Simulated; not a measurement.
Input (CCSD(T)/6-31G):

Input:
```yaml
crystal:
  periodic: [false, false, false]
  atoms:
    - {symbol: C, position_ang: [0.86960503, 1.66518517, -0.12267063]}
    - {symbol: C, position_ang: [0.10658209, 0.63012540, 0.03870510]}
    - {symbol: C, position_ang: [-0.68708286, -0.44387260, 0.20689303]}
    - {symbol: C, position_ang: [-0.34283198, -1.75679535, -0.09043260]}
    - {symbol: H, position_ang: [1.53637185, 2.01545253, 0.66246752]}
    - {symbol: H, position_ang: [0.88059896, 2.23165153, -1.05148823]}
    - {symbol: H, position_ang: [-1.67916485, -0.25344235, 0.61049230]}
    - {symbol: H, position_ang: [0.62962337, -2.00162375, -0.49338437]}
    - {symbol: H, position_ang: [-1.04506298, -2.55989368, 0.07694336]}
basis:
  gaussian:
    orbitals: 6-31G
magnetization: {spin_polarized: true, initial_magnetization: 1}
correlation: {method: ccsd_t, electrons: outside_noble_gas}
```

Output:

```
Functional definition: HF
integrals: 0.03 GiB planned
668 factors; integrals over basis functions are off by at most 2.6e-4 eV
mean field: 0.11 GiB planned
mean field evaluation 1: about -4194.7558 eV, gradient 1.6e1 eV
mean field evaluation 2: about -4194.7619 eV, gradient 1.6e1 eV
mean field evaluation 4: about -4196.8305 eV, gradient 2.6e0 eV
mean field evaluation 8: about -4197.0789 eV, gradient 5.2e-1 eV
mean field evaluation 16: about -4197.1290 eV, gradient 1.9e-6 eV
mean field evaluation 32: about -4192.8546 eV, gradient 8.9e-2 eV
mean field evaluation 64: about -4192.8551 eV, gradient 1.5e-2 eV
mean field -4197.12896151 eV, -154.2416444194 hartree, gradient 1.9e-6 eV, S^2 1.120032; 1 other end points of the search recorded, 0 dependent functions left out
4 core orbitals not correlated
reference -4197.12896151 eV, -154.2416444194 hartree; 11, 10 occupied and 31, 32 virtual orbitals, 668 factors
second order -8.25518609 eV of doubles, -0.00000000 eV of singles
coupled cluster: 0.14 GiB planned
cycle   1  -9.01095641 eV  change   -7.6e-1 eV  update   1.0e-1
cycle   2  -9.59502717 eV  change   -5.8e-1 eV  update   5.7e-2
cycle   3  -9.83507829 eV  change   -2.4e-1 eV  update   3.4e-2
cycle   4  -9.87382810 eV  change   -3.9e-2 eV  update   1.5e-2
cycle   5  -9.87383689 eV  change   -8.8e-6 eV  update   4.6e-3
cycle   6  -9.87596970 eV  change   -2.1e-3 eV  update   1.7e-3
cycle   7  -9.87640284 eV  change   -4.3e-4 eV  update   6.7e-4
cycle   8  -9.87644750 eV  change   -4.5e-5 eV  update   3.1e-4
cycle   9  -9.87659201 eV  change   -1.4e-4 eV  update   1.6e-4
cycle  10  -9.87663204 eV  change   -4.0e-5 eV  update   6.0e-5
cycle  11  -9.87663409 eV  change   -2.1e-6 eV  update   2.2e-5
coupled cluster: 0.14 GiB planned
perturbative correction -0.30300758 eV, -0.0111353232 hartree
Total energy: -4207.30860318 eV, -154.6157393506 hartree
```

It need not be the lowest isomer of its formula.

The determinant is spin-contaminated: <S^2> is 1.12 against 0.75 for a pure state.
